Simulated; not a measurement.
Input for the program: U-B3LYP/cc-pVTZ on CH2 (SMILES [CH2]), 2S+1 = 3, a point of a bond scan (R = 1.617 Å).

Input:
```yaml
crystal:
  periodic: [false, false, false]
  atoms:
    - {symbol: C, position_ang: [-0.00036081, 0.10309191, 0.00000000]}
    - {symbol: H, position_ang: [-1.49259843, -0.52068975, 0.00000000]}
    - {symbol: H, position_ang: [0.99735074, -0.30578891, 0.00000000]}
basis:
  gaussian:
    orbitals: cc-pVTZ
hamiltonian:
  xc: {name: B3LYP}
magnetization: {spin_polarized: true, initial_magnetization: 2}
```

The head of its log:

```
WARN dft: RAYON_NUM_THREADS=1 ignored (pool sized by the plan → 1); use --threads N
Functional definition: B3LYP
integrals: 0.00 GiB planned
284 factors; their error is unknown
mean field: 0.11 GiB planned
mean field evaluation 1: about -1061.9639 eV, gradient 1.7e1 eV
mean field evaluation 2: about -1060.7221 eV, gradient 2.1e1 eV
```

Predict the final total energy.

-39.0895 hartree.
